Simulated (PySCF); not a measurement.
# One shape, several levels: quartet C2H3O2

Aim: a comparison of 6 runs (U-r2SCAN/aug-cc-pVDZ, U-revPBE/aug-cc-pVDZ, U-wB97X/aug-cc-pVDZ, UBLYP/aug-cc-pVDZ, UM06-2X/aug-cc-pVDZ, USVWN5/aug-cc-pVDZ) of quartet C2H3O2. Input form: a Python script.

The results are computed with PySCF 2.14.0.

2 further runs of the same task are left out: 2 set aside as unsound or not needed.

### 1 The molecule

C2H3O2: 7 atoms, total charge 0, spin state quartet. As SMILES of the parent species, `CC([O])=O`. Geometry: relaxed at PBE0-D4/def2-TZVP. That shape belongs to the parent species and isn't relaxed for this state.

Bond lengths: C1–C2 1.483 Å, C2–O3 1.251 Å, C2–O4 1.249 Å, C1–H5 1.090 Å, C1–H6 1.092 Å, C1–H7 1.092 Å. Angles: C1–C2–O3 124.3°, C1–C2–O4 124.7°, O3–C2–O4 111.0°, C2–C1–H5 110.3°, C2–C1–H6 109.3°, C2–C1–H7 109.2°, H5–C1–H6 110.1°, H5–C1–H7 109.9°, H6–C1–H7 108.0°.

### 2 The energy at U-r2SCAN/aug-cc-pVDZ (run 1)

input.xyz reads:

```xyz
7
C2H3O2
C     -0.205800     0.612400    -0.181600
C      0.251400    -0.748200     0.190400
O      1.053300    -0.992800     1.119400
O     -0.108400    -1.799900    -0.380000
H     -0.923800     0.559300    -0.999400
H     -0.661900     1.090200     0.687400
H      0.656400     1.210900    -0.481900
```

run.py reads:

```python
from pyscf import gto, dft

mol = gto.M(
    atom='input.xyz',
    max_memory=1860,
    verbose=3,
    basis='aug-cc-pvdz',
    spin=3,
)

mf = dft.UKS(mol)
mf.xc = 'r2scan'
mf.grids.level = 5
mf.conv_tol = 1e-10
mf.kernel()
if not mf.converged:
    mf = mf.newton().run(mf.mo_coeff, mf.mo_occ)

e_final = mf.e_tot
print('E = %.10f Eh' % e_final)
```

Run with:

```
OMP_NUM_THREADS=1 python run.py
```

Standard output:

```text
WARN: HOMO -0.0742297049732401 >= LUMO -0.382639057767197

WARN: HOMO -0.0439938135363236 >= LUMO -0.199077654408789

WARN: HOMO -0.0660454447621643 >= LUMO -0.25543670975097

WARN: HOMO -0.0760511307250216 >= LUMO -0.256828195333836

WARN: HOMO -0.0737017721533038 >= LUMO -0.25069150603142

WARN: HOMO -0.072482956452451 >= LUMO -0.249271814676726

WARN: HOMO -0.0731338173010831 >= LUMO -0.249663314598525

WARN: HOMO -0.0732014049334526 >= LUMO -0.249717044244595

WARN: HOMO -0.0730992121290748 >= LUMO -0.249639418116908

WARN: HOMO -0.0731087889459476 >= LUMO -0.249645987864707

WARN: HOMO -0.0731076627031073 >= LUMO -0.249645134415042

WARN: HOMO -0.0731081931014526 >= LUMO -0.249645447792708

WARN: HOMO -0.0731084179470951 >= LUMO -0.24964569585844

WARN: HOMO -0.0731088912164179 >= LUMO -0.249646403556911

WARN: HOMO -0.0731075705427138 >= LUMO -0.249644360394802

WARN: HOMO -0.07310931747157 >= LUMO -0.249646087495474

WARN: HOMO -0.0731081557597073 >= LUMO -0.249645572528065

WARN: HOMO -0.0731081430540064 >= LUMO -0.249645588577472

WARN: HOMO -0.073108867888743 >= LUMO -0.249646137305881

converged SCF energy = -228.128043704841  <S^2> = 3.7614257  2S+1 = 4.0057088
E = -228.1280437048 Eh
```

It took 3.2 min on 1 thread of Arm Neoverse V2, shared host; peak memory 0.72 GiB.

### 3 The energy at U-revPBE/aug-cc-pVDZ (run 2)

job.py reads:

```python
from pyscf import gto, dft

mol = gto.M(
    atom=[
    ('C', (-0.205800, 0.612400, -0.181600)),
    ('C', (0.251400, -0.748200, 0.190400)),
    ('O', (1.053300, -0.992800, 1.119400)),
    ('O', (-0.108400, -1.799900, -0.380000)),
    ('H', (-0.923800, 0.559300, -0.999400)),
    ('H', (-0.661900, 1.090200, 0.687400)),
    ('H', (0.656400, 1.210900, -0.481900)),
],
    max_memory=1860,
    verbose=4,
    basis='aug-cc-pvdz',
    spin=3,
)

myscf = dft.UKS(mol)
myscf.xc = 'revpbe'
myscf.conv_tol = 1e-10
myscf.grids.level = 5
myscf.kernel()
if not myscf.converged:
    myscf = myscf.newton().run(myscf.mo_coeff, myscf.mo_occ)

e_tot = myscf.e_tot
print('Final energy', e_tot)
```

Run with:

```
OMP_NUM_THREADS=1 python job.py
```

Standard output:

```text
PySCF version 2.14.0

[... 58 lines left out ...]
[... the frontier-level lines of each cycle are left out ...]
[... 11 lines left out ...]
[... 6 lines left out ...]
[... 6 lines left out ...]
[... 11 lines left out ...]
[... 11 lines left out ...]
[... 11 lines left out ...]
[... 11 lines left out ...]
[... 11 lines left out ...]
[... 5 lines left out ...]

cycle= 16 E= -228.180610357855  delta_E= 9.41e-09  |g|= 0.000156  |ddm|= 0.000416


cycle= 17 E= -228.180610369255  delta_E= -1.14e-08  |g|= 2.9e-05  |ddm|= 0.000194


cycle= 18 E= -228.180610369659  delta_E= -4.04e-10  |g|= 1.01e-05  |ddm|= 6.49e-05


cycle= 19 E= -228.180610369715  delta_E= -5.6e-11  |g|= 1.99e-06  |ddm|= 2.62e-05


Extra cycle  E= -228.180610369693  delta_E= 2.19e-11  |g|= 6.7e-06  |ddm|= 1.83e-05
converged SCF energy = -228.180610369693  <S^2> = 3.7572941  2S+1 = 4.0036454
Final energy -228.18061036969306
```

It took 85 s on 1 thread of Arm Neoverse V2, shared host; peak memory 0.67 GiB.

Run 3 isn't shown in full; the table further down has it.

### 4 A single-point energy at UBLYP/aug-cc-pVDZ (run 4)

job.py reads:

```python
from pyscf import gto, dft

mol = gto.M(
    atom='''
C   -0.205800   0.612400  -0.181600
C    0.251400  -0.748200   0.190400
O    1.053300  -0.992800   1.119400
O   -0.108400  -1.799900  -0.380000
H   -0.923800   0.559300  -0.999400
H   -0.661900   1.090200   0.687400
H    0.656400   1.210900  -0.481900
''',
    basis='aug-cc-pvdz',
    verbose=3,
    spin=3,
    max_memory=1860,
    charge=0,
)

mf = dft.UKS(mol, xc='blyp')
mf.grids.level = 5
mf.conv_tol = 1e-10
mf.kernel()
if not mf.converged:
    mf = mf.newton().run(mf.mo_coeff, mf.mo_occ)

e_final = mf.e_tot
print(f'total energy: {e_final:.8f} hartree')
```

Run with:

```
OMP_NUM_THREADS=1 python job.py
```

Standard output:

```text
WARN: HOMO -0.0759038061428061 >= LUMO -0.367400817628043

WARN: HOMO -0.027294829266541 >= LUMO -0.179370811817705

WARN: HOMO -0.110969007045644 >= LUMO -0.318880024189236

WARN: HOMO -0.0762869246357658 >= LUMO -0.291191915672384

WARN: HOMO -0.0576071617225087 >= LUMO -0.274620666780756

WARN: HOMO -0.0625342075329334 >= LUMO -0.274623482727087

WARN: HOMO -0.07106677361906 >= LUMO -0.277087170380319

WARN: HOMO -0.0728723012690242 >= LUMO -0.278070492998728

WARN: HOMO -0.073396117461106 >= LUMO -0.278818179901824

WARN: HOMO -0.0733661663638103 >= LUMO -0.278830526962526

WARN: HOMO -0.0733190467241389 >= LUMO -0.278772425977962

WARN: HOMO -0.0733154910447169 >= LUMO -0.278770074654947

WARN: HOMO -0.0733229520399381 >= LUMO -0.278767731127027

WARN: HOMO -0.0733592107976664 >= LUMO -0.278832859801205

WARN: HOMO -0.0733040032016024 >= LUMO -0.278777847378462

WARN: HOMO -0.0733402655256481 >= LUMO -0.278807014127026

WARN: HOMO -0.0733353535282357 >= LUMO -0.278800769066537

WARN: HOMO -0.0733262233170509 >= LUMO -0.278793155139297

WARN: HOMO -0.0733282446374943 >= LUMO -0.278794531567006

WARN: HOMO -0.0733281832479378 >= LUMO -0.27879473873299

WARN: HOMO -0.0733288058309891 >= LUMO -0.278794782809293

converged SCF energy = -228.18742641964  <S^2> = 3.7583839  2S+1 = 4.0041898
total energy: -228.18742642 hartree
```

Run time: 75 s. Hardware: 1 thread of Arm Neoverse V2, shared host; peak memory 0.67 GiB.

Run 5 isn't shown in full; the table further down has it.

### 5 A single-point energy at USVWN5/aug-cc-pVDZ (run 6)

run.py reads:

```python
from pyscf import gto, dft

molecule = gto.M(
    atom='''
C       -0.205800       0.612400      -0.181600
C        0.251400      -0.748200       0.190400
O        1.053300      -0.992800       1.119400
O       -0.108400      -1.799900      -0.380000
H       -0.923800       0.559300      -0.999400
H       -0.661900       1.090200       0.687400
H        0.656400       1.210900      -0.481900
''',
    spin=3,
    basis='aug-cc-pvdz',
    verbose=3,
    max_memory=1860,
)

ks = dft.UKS(molecule)
ks.xc = 'svwn'
ks.grids.level = 5
ks.conv_tol = 1e-10
ks.kernel()
if not ks.converged:
    ks = ks.newton().run(ks.mo_coeff, ks.mo_occ)

e_tot = ks.e_tot
print('E(%s) = %.9f' % ('SVWN5', e_tot))
```

Run with:

```
OMP_NUM_THREADS=1 python run.py
```

Standard output:

```text
WARN: HOMO -0.085704061175599 >= LUMO -0.375287294120388

WARN: HOMO -0.0288525482969382 >= LUMO -0.193297166134039

WARN: HOMO -0.0662662368349278 >= LUMO -0.289266342627427

WARN: HOMO -0.0735362569120035 >= LUMO -0.292573367430528

WARN: HOMO -0.0746266864607574 >= LUMO -0.293509721185065

WARN: HOMO -0.0762945353733331 >= LUMO -0.295777707031232

WARN: HOMO -0.0764048766543932 >= LUMO -0.293780066125896

WARN: HOMO -0.0756388735501847 >= LUMO -0.294555793160701

WARN: HOMO -0.077212359102512 >= LUMO -0.296117195279709

WARN: HOMO -0.0768696982715511 >= LUMO -0.295925709598568

WARN: HOMO -0.0768707277769147 >= LUMO -0.29594262502667

WARN: HOMO -0.0768675276828401 >= LUMO -0.29594238134635

WARN: HOMO -0.0768736609197189 >= LUMO -0.295950893587346

WARN: HOMO -0.0768746495830217 >= LUMO -0.295952505724753

WARN: HOMO -0.0768740956263754 >= LUMO -0.295951132387841

WARN: HOMO -0.0768736912425201 >= LUMO -0.295950059199656

WARN: HOMO -0.0768692984270101 >= LUMO -0.295941814066529

WARN: HOMO -0.0768674580654447 >= LUMO -0.295931044516931

WARN: HOMO -0.0768632551516104 >= LUMO -0.295925113784412

WARN: HOMO -0.076859982156595 >= LUMO -0.29591922138426

WARN: HOMO -0.0768560116259454 >= LUMO -0.295914426710481

WARN: HOMO -0.0768555509177951 >= LUMO -0.295913265681462

WARN: HOMO -0.0768553320504277 >= LUMO -0.295912942354819

WARN: HOMO -0.0768549267060918 >= LUMO -0.295910793383432

converged SCF energy = -226.438246092136  <S^2> = 3.7561809  2S+1 = 4.0030892
E(SVWN5) = -226.438246092
```

Wall time 52 s (1 thread of Arm Neoverse V2, shared host); peak memory 0.45 GiB.

### 6 Overview of the runs

```csv
run,level,energy (Eh),dipole moment (D),HOMO energy (eV),⟨S²⟩,wall time
1,U-r2SCAN/aug-cc-pVDZ,-228.128044,2.00,-1.99,3.761,3.2 min
2,U-revPBE/aug-cc-pVDZ,-228.180610,1.29,-1.95,3.757,85 s
3,U-wB97X/aug-cc-pVDZ,-228.177460,2.00,-5.39,3.759,87 s
4,UBLYP/aug-cc-pVDZ,-228.187426,1.10,-2.00,3.758,75 s
5,UM06-2X/aug-cc-pVDZ,-228.140147,1.95,-4.21,3.759,2.6 min
6,USVWN5/aug-cc-pVDZ,-226.438246,1.21,-2.09,3.756,52 s
```

### 7 Results

```
                                 quantity          value
                      run 6: total energy  -226.43825 Eh
                     run 6: dipole moment         1.21 D
run 6: HOMO energy (highest over α and β)       -2.09 eV
                              run 6: ⟨S²⟩          3.756
```

The dipole moment (its size) runs from 1.10 D (UBLYP/aug-cc-pVDZ) to 2.00 D (U-wB97X/aug-cc-pVDZ). Totals of different functionals can't be ranked against each other. All runs together took 11 min, the longest 3.2 min.
